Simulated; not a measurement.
**Rock-salt MgSe: smallest direct gap on the k points sampled by level of theory**

No measured value is used here.

```json
[
 {"level (code)": "LDA+SOC", "value (eV)": "2.20"},
 {"level (code)": "BLYP", "value (eV)": "2.71"},
 {"level (code)": "PBE", "value (eV)": "2.57"},
 {"level (code)": "PBE+SOC", "value (eV)": "2.44"},
 {"level (code)": "PBEsol", "value (eV)": "2.47"},
 {"level (code)": "r²SCAN+SOC", "value (eV)": "3.35"},
 {"level (code)": "B3LYP (VWN-RPA form)", "value (eV)": "4.02"},
 {"level (code)": "HSE06", "value (eV)": "3.57"},
 {"level (code)": "PBE0", "value (eV)": "4.22"},
 {"level (code)": "r²SCANh", "value (eV)": "4.00"},
 {"level (code)": "Hartree–Fock", "value (eV)": "10.13"},
 {"level (code)": "G0W0@PBE", "value (eV)": "3.91"}
]
```

At these levels the smallest gap is indirect and lower: LDA+SOC 1.51, BLYP 1.88, PBE 1.82, PBE+SOC 1.68, PBEsol 1.77, r²SCAN+SOC 2.35, B3LYP (VWN-RPA form) 3.11, HSE06 2.67, PBE0 3.36, r²SCANh 3.01, Hartree–Fock 8.64, G0W0@PBE 3.21 eV. Computed values are for a static lattice. Levels without +SOC have no spin–orbit coupling; where heavier elements are present it shifts gaps, mostly down, and can invert bands.  Values are at the measured cell. Cutoffs and k meshes differ between the levels. The program's density-functional and Hartree–Fock values are scalar-relativistic unless marked +SOC, with PAW data made under PBE.

The program is an electronic-structure code.
